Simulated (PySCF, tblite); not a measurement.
# C3H12N2O, a solvent cluster: infrared bands, interaction energy, NMR shifts and electronic excitations, part 3 of 4

tblite 0.8.0 and PySCF 2.14.0. Atoms count from 0, parts from 1. The steps go on from the part before.

## 6. TDDFT and polarisability: PBE0/def2-SVP

The job: settings as JSON, then the geometry in Å.

```
{"job": {"kind": "uv", "xc": "PBE0", "basis": "def2-SVP", "nstates": 6, "ntriplets": 2, "ip": false}, "charge": 0, "multiplicity": 1, "parts": [{"atoms": "0-3", "charge": 0, "multiplicity": 1}, {"atoms": "4-7", "charge": 0, "multiplicity": 1}, {"atoms": "8-17", "charge": 0, "multiplicity": 1}]}
N      0.058689    -1.576489     1.076530
H     -0.820139    -2.004003     1.327365
H      0.083051    -0.640089     1.451334
H      0.107234    -1.516467     0.061024
N      0.555027    -1.666242    -1.893024
H     -0.212917    -1.888041    -2.508304
H      1.050829    -0.871283    -2.266756
H      1.187150    -2.454961    -1.875579
C      1.815307    -5.642386     0.592455
C      2.301219    -4.328819     0.023680
C      2.719621    -3.301886     1.035650
O      2.323377    -4.118936    -1.163136
H      1.381069    -6.251571    -0.197653
H      2.660429    -6.170770     1.033093
H      1.079007    -5.464256     1.374386
H      3.436246    -2.612160     0.594902
H      3.124645    -3.754655     1.937837
H      1.819104    -2.732439     1.301974
```

Level: TDDFT PBE0/def2-SVP, vertical, gas phase, core orbitals frozen in the response.

The program printed:

```text
coarse grid: 13912 points
cycle   1  E = -305.4870352100  dE =  2.552e-01  |g| = 8.811e-01  |ddm| = 3.848e+00
cycle   2  E = -305.1687387858  dE =  3.183e-01  |g| = 1.547e+00  |ddm| = 3.129e+00
cycle   3  E = -305.6378139535  dE = -4.691e-01  |g| = 2.454e-01  |ddm| = 2.412e+00
cycle   4  E = -305.6508385283  dE = -1.302e-02  |g| = 4.689e-02  |ddm| = 2.447e-01
cycle   5  E = -305.6512438508  dE = -4.053e-04  |g| = 1.374e-02  |ddm| = 5.521e-02
cycle   6  E = -305.6512867383  dE = -4.289e-05  |g| = 3.430e-03  |ddm| = 1.571e-02
cycle   7  E = -305.6512891733  dE = -2.435e-06  |g| = 6.887e-04  |ddm| = 5.002e-03
final grid: 131280 points
cycle   8  E = -305.6894008789  dE = -1.433e-05  |g| = 1.354e-02  |ddm| = 2.441e-02
cycle   9  E = -305.6893289479  dE =  7.193e-05  |g| = 2.343e-02  |ddm| = 3.145e-02
cycle  10  E = -305.6894376654  dE = -1.087e-04  |g| = 2.995e-03  |ddm| = 2.233e-02
cycle  11  E = -305.6894394588  dE = -1.793e-06  |g| = 1.731e-04  |ddm| = 3.036e-03
cycle  12  E = -305.6894394645  dE = -5.678e-09  |g| = 9.243e-05  |ddm| = 3.160e-04
cycle  13  E = -305.6894394665  dE = -2.034e-09  |g| = 1.353e-05  |ddm| = 9.643e-05
cycle  14  E = -305.6894394665  dE = -4.968e-11  |g| = 3.362e-06  |ddm| = 2.441e-05
converged SCF energy = -305.6894394665

Static polarisability (au): isotropic 55.152, principal 48.850 56.068 60.537

Singlet excitations
state   eV       nm        f      main configurations
  1   4.6109    268.9   0.00067   H-1->L 0.77, H->L 0.21
  2   5.8286    212.7   0.02597   H->L 0.78, H-1->L 0.21
  3   6.5441    189.5   0.01207   H-2->L 0.99
  4   7.0934    174.8   0.06654   H->L+1 0.83, H->L+3 0.09
  5   7.5516    164.2   0.03570   H-1->L+1 0.78
  6   7.6460    162.2   0.07991   H-2->L+1 0.57, H->L+3 0.13, H-2->L+2 0.12

Triplet excitations (Tamm-Dancoff, eV): 4.0028 5.6079

== part 1 alone, relaxed ==
coarse grid: 2928 points
cycle   1  E = -56.4080407387  dE = -7.827e-02  |g| = 3.706e-01  |ddm| = 1.613e+00
cycle   2  E = -56.3963000107  dE =  1.174e-02  |g| = 4.398e-01  |ddm| = 5.784e-01
cycle   3  E = -56.4379954595  dE = -4.170e-02  |g| = 1.672e-02  |ddm| = 3.250e-01
cycle   4  E = -56.4380528259  dE = -5.737e-05  |g| = 1.757e-03  |ddm| = 1.442e-02
cycle   5  E = -56.4380534219  dE = -5.960e-07  |g| = 2.215e-04  |ddm| = 1.457e-03
final grid: 27112 points
cycle   6  E = -56.4400713163  dE = -3.885e-06  |g| = 5.294e-03  |ddm| = 8.172e-03
cycle   7  E = -56.4400682931  dE =  3.023e-06  |g| = 6.545e-03  |ddm| = 8.395e-03
cycle   8  E = -56.4400773146  dE = -9.022e-06  |g| = 4.054e-05  |ddm| = 4.588e-03
cycle   9  E = -56.4400773151  dE = -4.520e-10  |g| = 1.035e-05  |ddm| = 4.112e-05
converged SCF energy = -56.4400773151

Static polarisability (au): isotropic 8.190, principal 6.143 9.213 9.214

Singlet excitations
state   eV       nm        f      main configurations
  1   7.1469    173.5   0.03446   H->L 1.00
  2   9.3068    133.2   0.02440   H->L+1 0.99
  3   9.3075    133.2   0.02440   H->L+2 0.99
  4  12.9451     95.8   0.20856   H-1->L 1.00
  5  12.9467     95.8   0.20848   H-2->L 1.00
  6  14.9054     83.2   0.00000   H-1->L+2 0.47, H-2->L+1 0.46

Triplet excitations (Tamm-Dancoff, eV): 6.5709 8.6471

== part 3 alone, relaxed ==
coarse grid: 8064 points
cycle   1  E = -192.6253085457  dE =  3.984e-01  |g| = 7.713e-01  |ddm| = 3.089e+00
cycle   2  E = -192.2745569436  dE =  3.508e-01  |g| = 1.538e+00  |ddm| = 3.541e+00
cycle   3  E = -192.7462264726  dE = -4.717e-01  |g| = 1.447e-01  |ddm| = 2.769e+00
cycle   4  E = -192.7511488056  dE = -4.922e-03  |g| = 4.414e-02  |ddm| = 1.689e-01
cycle   5  E = -192.7516092217  dE = -4.604e-04  |g| = 5.735e-03  |ddm| = 4.187e-02
cycle   6  E = -192.7516151368  dE = -5.915e-06  |g| = 2.242e-03  |ddm| = 5.677e-03
final grid: 77064 points
cycle   7  E = -192.7853384737  dE = -6.547e-07  |g| = 1.234e-02  |ddm| = 2.148e-02
cycle   8  E = -192.7852576576  dE =  8.082e-05  |g| = 2.372e-02  |ddm| = 3.276e-02
cycle   9  E = -192.7853690989  dE = -1.114e-04  |g| = 1.717e-03  |ddm| = 2.348e-02
cycle  10  E = -192.7853697574  dE = -6.585e-07  |g| = 8.350e-05  |ddm| = 1.578e-03
cycle  11  E = -192.7853697592  dE = -1.805e-09  |g| = 2.638e-05  |ddm| = 1.877e-04
cycle  12  E = -192.7853697594  dE = -1.792e-10  |g| = 7.259e-06  |ddm| = 5.717e-05
converged SCF energy = -192.7853697594

Static polarisability (au): isotropic 34.356, principal 27.535 37.382 38.150

Singlet excitations
state   eV       nm        f      main configurations
  1   4.5480    272.6   0.00000   H->L 0.99
  2   7.5411    164.4   0.02646   H->L+1 1.00
  3   8.7508    141.7   0.00009   H-2->L 0.91
  4   8.9903    137.9   0.02325   H->L+2 0.67, H-1->L 0.26
  5   9.0484    137.0   0.00096   H-3->L 0.93
  6   9.2026    134.7   0.03612   H->L+3 0.99

Triplet excitations (Tamm-Dancoff, eV): 3.8926 6.0686
```

Wall time 38 s (1 thread of Arm Neoverse N1, shared host); peak memory 0.74 GiB.

The orbitals next to the gap, with their largest atomic shares:

| orbital | eV | atoms |
| --- | --- | --- |
| HOMO−3 | -9.57 | O11 50 %, C9 13 %, C10 12 % |
| HOMO−2 | -7.37 | N4 75 %, N0 11 % |
| HOMO−1 | -6.87 | O11 54 %, N0 11 %, C8 9 % |
| HOMO | -6.59 | N0 66 %, O11 10 %, C10 7 % |
| LUMO | 0.17 | C9 52 %, O11 28 % |
| LUMO+1 | 1.79 | H6 14 %, H5 13 %, H1 11 % |
| LUMO+2 | 2.43 | H6 16 %, H5 16 %, H13 16 % |

With each of the 6 states as a Gaussian band of 0.4 eV half-width at 1/e, the curve within the window shown has maxima at 212 nm (ε 1,100), 164 nm (ε 5,200) L/(mol cm). Beyond the last state computed it falls off for lack of states. The curve at chosen wavelengths:

| nm | ε (L/mol/cm) |
| --- | --- |
| 156 | 2419 |
| 162 | 4977 |
| 168 | 4895 |
| 174 | 3789 |
| 180 | 2478 |
| 187 | 1198 |
| 193 | 725 |
| 199 | 674 |
| 205 | 888 |
| 211 | 1067 |
| 217 | 973 |
| 223 | 669 |
| 229 | 359 |
| 236 | 135 |
| 242 | 52 |
| 248 | 25 |
| 254 | 21 |
| 260 | 24 |
| 266 | 27 |
| 272 | 27 |
| 278 | 24 |
| 285 | 18 |
| 291 | 13 |
| 297 | 8 |
| 303 | 5 |
| 309 | 3 |

Further results of this job:

| property | computed |
| --- | --- |
| dipole moment (D) | 1.36 |
| polarisability (Å³) | 8.17 |
| HOMO–LUMO gap (eV) | 6.77 |
| −ε(HOMO) (eV) | 6.59 |

Against the parts alone, each relaxed by itself:

| part | S1 alone (eV) | f | α alone (Å³) |
| --- | --- | --- | --- |
| 1 | 7.15 | 0.034 | 1.21 |
| 2 | 7.15 | 0.034 | 1.21 |
| 3 | 4.55 | 0.000 | 5.09 |

## 7. Counterpoise and decomposition: PW6B95-D3(BJ)/def2-SVPD

Same as in step 6 but for these lines:

```diff
@@ -1,2 +1,2 @@
-{"job": {"kind": "uv", "xc": "PBE0", "basis": "def2-SVP", "nstates": 6, "ntriplets": 2, "ip": false}, "charge": 0, "multiplicity": 1, "parts": [{"atoms": "0-3", "charge": 0, "multiplicity": 1}, {"atoms": "4-7", "charge": 0, "multiplicity": 1}, {"atoms": "8-17", "charge": 0, "multiplicity": 1}]}
+{"job": {"kind": "inter", "xc": "PW6B95", "basis": "def2-SVPD", "disp": "d3bj"}, "charge": 0, "multiplicity": 1, "parts": [{"atoms": "0-3", "charge": 0, "multiplicity": 1}, {"atoms": "4-7", "charge": 0, "multiplicity": 1}, {"atoms": "8-17", "charge": 0, "multiplicity": 1}]}
 N      0.058689    -1.576489     1.076530
```

Level: PW6B95-D3(BJ)/def2-SVPD interaction energy, counterpoise and uncorrected, gas phase.

The program printed:

```text
part 1, own basis, geometry of the cluster
coarse grid: 12536 points
cycle   1  E = -56.5529010918  dE = -9.038e-02  |g| = 3.613e-01  |ddm| = 1.849e+00
cycle   2  E = -56.5299101248  dE =  2.299e-02  |g| = 4.867e-01  |ddm| = 1.079e+00
cycle   3  E = -56.5829782816  dE = -5.307e-02  |g| = 1.600e-02  |ddm| = 5.316e-01
cycle   4  E = -56.5830342935  dE = -5.601e-05  |g| = 2.389e-03  |ddm| = 1.586e-02
cycle   5  E = -56.5830354892  dE = -1.196e-06  |g| = 2.942e-04  |ddm| = 5.779e-03
final grid: 27112 points
cycle   6  E = -56.5830405936  dE =  1.124e-08  |g| = 4.432e-04  |ddm| = 1.337e-03
cycle   7  E = -56.5830405581  dE =  3.547e-08  |g| = 6.027e-04  |ddm| = 1.075e-03
cycle   8  E = -56.5830406363  dE = -7.814e-08  |g| = 3.329e-06  |ddm| = 6.298e-04
cycle   9  E = -56.5830406363  dE = -2.444e-12  |g| = 6.450e-07  |ddm| = 4.475e-06
converged SCF energy = -56.5830406363

part 2, own basis, geometry of the cluster
coarse grid: 12536 points
cycle   1  E = -56.5527127505  dE = -8.561e-02  |g| = 3.630e-01  |ddm| = 1.857e+00
cycle   2  E = -56.5297601979  dE =  2.295e-02  |g| = 4.879e-01  |ddm| = 1.082e+00
cycle   3  E = -56.5830227684  dE = -5.326e-02  |g| = 1.582e-02  |ddm| = 5.334e-01
cycle   4  E = -56.5830774977  dE = -5.473e-05  |g| = 2.387e-03  |ddm| = 1.582e-02
cycle   5  E = -56.5830786892  dE = -1.192e-06  |g| = 2.961e-04  |ddm| = 5.760e-03
final grid: 27112 points
cycle   6  E = -56.5830793456  dE =  1.286e-08  |g| = 4.640e-04  |ddm| = 8.568e-04
cycle   7  E = -56.5830793074  dE =  3.822e-08  |g| = 6.287e-04  |ddm| = 1.228e-03
cycle   8  E = -56.5830793923  dE = -8.494e-08  |g| = 3.873e-06  |ddm| = 6.537e-04
cycle   9  E = -56.5830793923  dE = -3.610e-12  |g| = 6.807e-07  |ddm| = 7.125e-06
converged SCF energy = -56.5830793923

part 3, own basis, geometry of the cluster
coarse grid: 35552 points
cycle   1  E = -193.1206016233  dE =  4.180e-01  |g| = 7.898e-01  |ddm| = 3.969e+00
cycle   2  E = -192.7225242724  dE =  3.981e-01  |g| = 1.621e+00  |ddm| = 2.103e+00
cycle   3  E = -193.2483048536  dE = -5.258e-01  |g| = 1.449e-01  |ddm| = 1.549e+00
cycle   4  E = -193.2530680806  dE = -4.763e-03  |g| = 4.990e-02  |ddm| = 2.260e-01
cycle   5  E = -193.2536692474  dE = -6.012e-04  |g| = 5.093e-03  |ddm| = 6.052e-02
cycle   6  E = -193.2536740071  dE = -4.760e-06  |g| = 1.588e-03  |ddm| = 7.619e-03
final grid: 77064 points
cycle   7  E = -193.2536830366  dE =  8.311e-07  |g| = 2.775e-03  |ddm| = 7.515e-03
cycle   8  E = -193.2536790321  dE =  4.004e-06  |g| = 5.399e-03  |ddm| = 6.644e-03
cycle   9  E = -193.2536845245  dE = -5.492e-06  |g| = 3.601e-04  |ddm| = 4.270e-03
cycle  10  E = -193.2536845574  dE = -3.296e-08  |g| = 2.280e-05  |ddm| = 4.487e-04
cycle  11  E = -193.2536845575  dE = -9.754e-11  |g| = 7.294e-06  |ddm| = 3.596e-05
converged SCF energy = -193.2536845575

part 1, own basis, relaxed alone
coarse grid: 12536 points
cycle   1  E = -56.5526349377  dE = -8.491e-02  |g| = 3.634e-01  |ddm| = 1.859e+00
cycle   2  E = -56.5296767690  dE =  2.296e-02  |g| = 4.883e-01  |ddm| = 1.081e+00
cycle   3  E = -56.5829928285  dE = -5.332e-02  |g| = 1.571e-02  |ddm| = 5.327e-01
cycle   4  E = -56.5830468354  dE = -5.401e-05  |g| = 2.397e-03  |ddm| = 1.588e-02
cycle   5  E = -56.5830480351  dE = -1.200e-06  |g| = 2.978e-04  |ddm| = 5.802e-03
final grid: 27112 points
cycle   6  E = -56.5830489354  dE =  8.025e-09  |g| = 4.840e-04  |ddm| = 1.115e-03
cycle   7  E = -56.5830488942  dE =  4.119e-08  |g| = 6.544e-04  |ddm| = 1.352e-03
cycle   8  E = -56.5830489862  dE = -9.201e-08  |g| = 4.422e-06  |ddm| = 6.762e-04
cycle   9  E = -56.5830489863  dE = -5.940e-12  |g| = 8.622e-07  |ddm| = 1.480e-05
converged SCF energy = -56.5830489863

part 2, own basis, relaxed alone: E = -56.5830489863 (as before)

part 3, own basis, relaxed alone
coarse grid: 35552 points
cycle   1  E = -193.1221398711  dE =  4.190e-01  |g| = 7.869e-01  |ddm| = 3.950e+00
cycle   2  E = -192.7392355751  dE =  3.829e-01  |g| = 1.600e+00  |ddm| = 2.076e+00
cycle   3  E = -193.2485421106  dE = -5.093e-01  |g| = 1.436e-01  |ddm| = 1.516e+00
cycle   4  E = -193.2532345179  dE = -4.692e-03  |g| = 4.871e-02  |ddm| = 2.216e-01
cycle   5  E = -193.2538065766  dE = -5.721e-04  |g| = 4.989e-03  |ddm| = 5.888e-02
cycle   6  E = -193.2538111005  dE = -4.524e-06  |g| = 1.630e-03  |ddm| = 7.517e-03
final grid: 77064 points
cycle   7  E = -193.2538571103  dE =  7.916e-07  |g| = 2.752e-03  |ddm| = 7.924e-03
cycle   8  E = -193.2538534160  dE =  3.694e-06  |g| = 5.236e-03  |ddm| = 6.606e-03
cycle   9  E = -193.2538585828  dE = -5.167e-06  |g| = 4.050e-04  |ddm| = 4.201e-03
cycle  10  E = -193.2538586238  dE = -4.103e-08  |g| = 2.354e-05  |ddm| = 4.864e-04
cycle  11  E = -193.2538586239  dE = -1.034e-10  |g| = 7.205e-06  |ddm| = 3.769e-05
converged SCF energy = -193.2538586239

cluster
final grid: 131280 points
cycle   1  E = -306.4332771192  dE = -1.797e-02  |g| = 5.052e-02  |ddm| = 3.062e+00
cycle   2  E = -306.4330121409  dE =  2.650e-04  |g| = 7.072e-02  |ddm| = 2.725e-01
cycle   3  E = -306.4340019079  dE = -9.898e-04  |g| = 1.432e-02  |ddm| = 6.892e-02
cycle   4  E = -306.4340349669  dE = -3.306e-05  |g| = 6.063e-03  |ddm| = 2.038e-02
cycle   5  E = -306.4340427327  dE = -7.766e-06  |g| = 1.292e-03  |ddm| = 7.842e-03
cycle   6  E = -306.4340431218  dE = -3.891e-07  |g| = 2.868e-04  |ddm| = 2.498e-03
cycle   7  E = -306.4340431409  dE = -1.917e-08  |g| = 7.259e-05  |ddm| = 5.873e-04
cycle   8  E = -306.4340431420  dE = -1.103e-09  |g| = 2.954e-05  |ddm| = 1.775e-04
cycle   9  E = -306.4340431422  dE = -1.918e-10  |g| = 6.431e-06  |ddm| = 6.378e-05
converged SCF energy = -306.4340431422

part 1 in the basis of the cluster
final grid: 131280 points
cycle   1  E = -56.5846222000  dE = -1.584e-03  |g| = 4.343e-03  |ddm| = 1.620e+00
cycle   2  E = -56.5846333547  dE = -1.115e-05  |g| = 3.548e-03  |ddm| = 1.213e-01
cycle   3  E = -56.5846336467  dE = -2.920e-07  |g| = 1.552e-03  |ddm| = 4.853e-02
cycle   4  E = -56.5846343209  dE = -6.742e-07  |g| = 7.914e-04  |ddm| = 1.864e-02
cycle   5  E = -56.5846344277  dE = -1.068e-07  |g| = 5.910e-04  |ddm| = 6.062e-03
cycle   6  E = -56.5846345270  dE = -9.938e-08  |g| = 4.042e-04  |ddm| = 8.543e-03
cycle   7  E = -56.5846345710  dE = -4.399e-08  |g| = 4.958e-04  |ddm| = 3.638e-03
cycle   8  E = -56.5846345909  dE = -1.992e-08  |g| = 7.642e-04  |ddm| = 1.077e-03
cycle   9  E = -56.5846345497  dE =  4.127e-08  |g| = 3.813e-04  |ddm| = 3.419e-03
cycle  10  E = -56.5846345395  dE =  1.018e-08  |g| = 3.856e-04  |ddm| = 9.709e-04
cycle  11  E = -56.5846345331  dE =  6.398e-09  |g| = 2.200e-03  |ddm| = 1.006e-03
...
cycle 153  E = -56.5846346010  dE = -2.301e-09  |g| = 1.842e-04  |ddm| = 4.434e-04
cycle 154  E = -56.5846346022  dE = -1.270e-09  |g| = 1.976e-04  |ddm| = 3.397e-04
cycle 155  E = -56.5846346026  dE = -4.038e-10  |g| = 2.015e-04  |ddm| = 9.001e-05
cycle 156  E = -56.5846345947  dE =  7.960e-09  |g| = 1.597e-04  |ddm| = 1.471e-03
cycle 157  E = -56.5846346019  dE = -7.206e-09  |g| = 1.901e-04  |ddm| = 1.326e-03
cycle 158  E = -56.5846346290  dE = -2.709e-08  |g| = 6.548e-04  |ddm| = 2.289e-03
cycle 159  E = -56.5846346086  dE =  2.038e-08  |g| = 2.739e-04  |ddm| = 1.635e-03
cycle 160  E = -56.5846345884  dE =  2.015e-08  |g| = 1.711e-04  |ddm| = 2.663e-03
not converged; second-order solver
second-order solver failed: KeyError
SCF not converged, last energy = -56.5846345884

part 2 in the basis of the cluster
final grid: 131280 points
cycle   1  E = -56.5846231262  dE = -1.545e-03  |g| = 4.869e-03  |ddm| = 1.661e+00
cycle   2  E = -53.5873264581  dE =  2.997e+00  |g| = 1.632e+00  |ddm| = 4.134e+02
cycle   3  E = -53.5860788764  dE =  1.248e-03  |g| = 1.633e+00  |ddm| = 2.423e-01
cycle   4  E = -53.5873131949  dE = -1.234e-03  |g| = 1.632e+00  |ddm| = 4.361e-01
cycle   5  E = -53.5865858719  dE =  7.273e-04  |g| = 1.633e+00  |ddm| = 1.582e-01
cycle   6  E = -53.5865442928  dE =  4.158e-05  |g| = 1.633e+00  |ddm| = 1.070e-02
cycle   7  E = -53.5866007962  dE = -5.650e-05  |g| = 1.633e+00  |ddm| = 1.482e-02
cycle   8  E = -53.5865842491  dE =  1.655e-05  |g| = 1.633e+00  |ddm| = 2.910e-03
cycle   9  E = -53.5865773916  dE =  6.858e-06  |g| = 1.633e+00  |ddm| = 2.262e-03
cycle  10  E = -49.9165081566  dE =  3.670e+00  |g| = 1.806e+00  |ddm| = 4.256e+02
cycle  11  E = -50.5818276625  dE = -6.653e-01  |g| = 2.340e+00  |ddm| = 1.059e+02
...
cycle 153  E = -56.5846363786  dE = -8.687e-11  |g| = 1.251e-04  |ddm| = 6.836e-05
cycle 154  E = -56.5846363785  dE =  8.004e-11  |g| = 1.036e-04  |ddm| = 2.154e-05
cycle 155  E = -56.5846363784  dE =  8.585e-11  |g| = 7.681e-05  |ddm| = 3.004e-05
cycle 156  E = -56.5846363785  dE = -5.532e-11  |g| = 9.719e-05  |ddm| = 5.172e-05
cycle 157  E = -56.5846363784  dE =  7.952e-11  |g| = 8.454e-05  |ddm| = 3.610e-05
cycle 158  E = -56.5846363784  dE = -1.739e-11  |g| = 7.221e-05  |ddm| = 6.364e-05
cycle 159  E = -56.5846363784  dE =  2.530e-11  |g| = 5.137e-05  |ddm| = 9.269e-05
cycle 160  E = -56.5846363784  dE =  6.570e-11  |g| = 3.547e-05  |ddm| = 1.087e-04
cycle 161  E = -56.5846363783  dE =  4.006e-11  |g| = 3.191e-05  |ddm| = 3.786e-05
cycle 162  E = -56.5846363782  dE =  1.402e-10  |g| = 3.048e-05  |ddm| = 1.206e-04
converged SCF energy = -56.5846363782

part 3 in the basis of the cluster
final grid: 131280 points
cycle   1  E = -193.2544473587  dE = -7.661e-04  |g| = 1.839e-03  |ddm| = 1.575e+00
cycle   2  E = -193.2544486867  dE = -1.328e-06  |g| = 7.203e-04  |ddm| = 7.055e-02
cycle   3  E = -193.2544486833  dE =  3.371e-09  |g| = 7.878e-04  |ddm| = 3.869e-03
cycle   4  E = -193.2544488087  dE = -1.254e-07  |g| = 4.711e-04  |ddm| = 1.110e-03
cycle   5  E = -193.2544488954  dE = -8.668e-08  |g| = 3.851e-03  |ddm| = 1.588e-03
cycle   6  E = -193.2544488057  dE =  8.973e-08  |g| = 3.284e-04  |ddm| = 1.940e-03
cycle   7  E = -193.2544488128  dE = -7.174e-09  |g| = 2.313e-04  |ddm| = 1.070e-03
cycle   8  E = -193.2544488184  dE = -5.605e-09  |g| = 4.880e-04  |ddm| = 5.110e-04
cycle   9  E = -193.2544488201  dE = -1.634e-09  |g| = 6.417e-04  |ddm| = 1.062e-04
cycle  10  E = -193.2544488179  dE =  2.182e-09  |g| = 6.903e-04  |ddm| = 2.401e-04
cycle  11  E = -193.2544488193  dE = -1.399e-09  |g| = 5.575e-04  |ddm| = 2.458e-04
...
cycle 153  E = -193.2544488105  dE =  1.550e-10  |g| = 4.109e-05  |ddm| = 1.230e-04
cycle 154  E = -193.2544488155  dE = -4.970e-09  |g| = 5.616e-04  |ddm| = 2.156e-03
cycle 155  E = -193.2544488126  dE =  2.921e-09  |g| = 2.281e-04  |ddm| = 9.715e-04
cycle 156  E = -193.2544488107  dE =  1.844e-09  |g| = 3.879e-05  |ddm| = 1.744e-03
cycle 157  E = -193.2544488102  dE =  4.895e-10  |g| = 4.394e-05  |ddm| = 2.296e-04
cycle 158  E = -193.2544488087  dE =  1.581e-09  |g| = 6.732e-05  |ddm| = 6.357e-04
cycle 159  E = -193.2544488108  dE = -2.106e-09  |g| = 3.476e-05  |ddm| = 9.845e-04
cycle 160  E = -193.2544488109  dE = -1.224e-10  |g| = 3.373e-05  |ddm| = 4.663e-05
not converged; second-order solver
second-order solver failed: KeyError
SCF not converged, last energy = -193.2544488109
```

It took 33 min on 1 thread of Arm Neoverse N1, shared host; peak memory 1.5 GiB.

Why it failed: The job runs 9 SCFs, and not all converged: the worst ends at a gradient of 1.7e-04 after 160 cycles. Numbers from the part that failed are no properties of the molecule.

(Continued in part 4 of 4.)
